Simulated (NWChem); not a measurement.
System: trifluoromethane (CHF3); SMILES FC(F)F

Results from NWChem. Geometry: optimised at PBE0/def2-SVP.

For level MPW1K/def2-TZVP:

* **highest occupied level (eV)**: -12.70
* **orbital gap (eV)**: 15.19

### Question
Estimate the same quantities for level B3PW91/def2-TZVP.

### Answer
The highest occupied level (eV) comes out as -10.99. The orbital gap (eV) comes out as 12.87.
